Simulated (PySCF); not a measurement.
**CH4Si (SMILES C[SiH]) at CCSD(T)/STO-3G**

Aim: the vertical singlet–triplet gap of CH4Si at CCSD(T)/STO-3G, from 2 runs. The job is set up through a Python script.

The results are computed with PySCF 2.14.0.

5 further runs of the same task are left out: 5 set aside as unsound or not needed.

### 1 The molecule

The species is CH4Si (6 atoms), meant as a singlet with charge 0. SMILES: `C[SiH]`. The coordinates come from a PBE0-D4/def2-TZVP relaxation.

Bond lengths: C1–Si2 1.892 Å, C1–H3 1.098 Å, C1–H4 1.091 Å, C1–H5 1.098 Å, Si2–H6 1.531 Å. Angles: C1–Si2–H6 94.2°, Si2–C1–H3 109.7°, Si2–C1–H4 113.8°, Si2–C1–H5 109.5°, H3–C1–H4 109.0°, H3–C1–H5 105.5°, H4–C1–H5 109.0°.

### 2 The energy at CCSD(T)/STO-3G

input.xyz reads:

```xyz
6
CH4Si
C     -0.093500    -0.366000    -0.370300
Si     0.917300     0.209800     1.122300
H     -1.156900    -0.410100    -0.102200
H      0.215000    -1.335600    -0.763000
H     -0.024000     0.382000    -1.170800
H      0.142200     1.520000     1.284000
```

job.py reads:

```python
from pyscf import gto, cc

molecule = gto.Mole()
molecule.atom = 'input.xyz'
molecule.verbose = 3
molecule.charge = 0
molecule.basis = 'sto-3g'
molecule.max_memory = 1860
molecule.build()

mf = molecule.RHF()
mf.conv_tol = 1e-10
mf.kernel()
if not mf.converged:
    mf = mf.newton().run(mf.mo_coeff, mf.mo_occ)

mycc = cc.CCSD(mf, frozen=6)
mycc.kernel()
e_t = mycc.ccsd_t()
energy = mycc.e_tot + e_t
print('Final energy', energy)
```

Command:

```bash
OMP_NUM_THREADS=1 python job.py
```

The log of the run:

```text
converged SCF energy = -325.263608741287
E(CCSD) = -325.3816053925285  E_corr = -0.1179966512414137
CCSD(T) correction = -0.00059105443010898
Final energy -325.3821964469586
```

Wall time 0.88 s (1 thread of Arm Neoverse V1, shared host); peak memory 0.12 GiB.

### 3 The triplet

run.py reads:

```python
from pyscf import gto, scf, cc

molecule = gto.M(
    atom='''
C     -0.093500    -0.366000    -0.370300
Si     0.917300     0.209800     1.122300
H     -1.156900    -0.410100    -0.102200
H      0.215000    -1.335600    -0.763000
H     -0.024000     0.382000    -1.170800
H      0.142200     1.520000     1.284000
''',
    verbose=3,
    basis='sto-3g',
    max_memory=1860,
    spin=2,
)

mf = scf.UHF(molecule)
mf.conv_tol = 1e-10
mf.kernel()
if not mf.converged:
    mf = mf.newton().run(mf.mo_coeff, mf.mo_occ)

mycc = cc.CCSD(mf, frozen=6)
mycc.kernel()
e_t = mycc.ccsd_t()
etot = mycc.e_tot + e_t
print(f'total energy: {etot:.8f} hartree')
```

Command:

```bash
OMP_NUM_THREADS=1 python run.py
```

The log of the run:

```text
WARN: HOMO 0.0704910138713744 >= LUMO -0.136820060895067

converged SCF energy = -325.216920359985  <S^2> = 2.0019926  2S+1 = 3.0013281
E(UCCSD) = -325.3232750702803  E_corr = -0.1063547102948247
UCCSD(T) correction = -0.000600968529617208
total energy: -325.32387604 hartree
```

Run time: 0.84 s. Hardware: 1 thread of Arm Neoverse V1, shared host; peak memory 0.1 GiB.

### 4 Results

At CCSD(T)/STO-3G, 6 core orbitals frozen:

```
                                                           quantity          value
                                              singlet: total energy  -325.38220 Eh
                      singlet: dipole moment (Hartree–Fock density)         0.15 D
                       singlet: HOMO energy (Hartree–Fock orbitals)       -6.03 eV
                       singlet: LUMO energy (Hartree–Fock orbitals)        6.15 eV
                     singlet: HOMO–LUMO gap (Hartree–Fock orbitals)       12.19 eV
               singlet: correlation energy (6 core orbitals frozen)     -118.6 mEh
                                            singlet: (T) correction      -0.59 mEh
                                             singlet: T1 diagnostic          0.007
                                              triplet: total energy  -325.32388 Eh
                      triplet: dipole moment (Hartree–Fock density)         1.69 D
triplet: HOMO energy (Hartree–Fock orbitals) (highest over α and β)       -4.91 eV
 triplet: LUMO energy (Hartree–Fock orbitals) (lowest over α and β)        4.85 eV
               triplet: correlation energy (6 core orbitals frozen)     -107.0 mEh
                                            triplet: (T) correction      -0.60 mEh
                         triplet: ⟨S²⟩ of the reference determinant          2.002
                                             triplet: T1 diagnostic          0.006
                   vertical energy of the triplet above the singlet       1.587 eV
```

What this shows: At this shape the triplet lies 1.59 eV (153 kJ/mol) above the singlet. In a minimal basis such a difference can be off by several eV, whatever the method. Mulliken charges (singlet) of the mean-field density run from -0.39 on C1 to +0.51 on Si2; they depend strongly on the basis. The triples (singlet) make up 0.5 % of the correlation energy. Mulliken charges (triplet) of the mean-field density run from -0.33 on C1 to +0.39 on Si2. The triples (triplet) make up 0.6 % of the correlation energy.
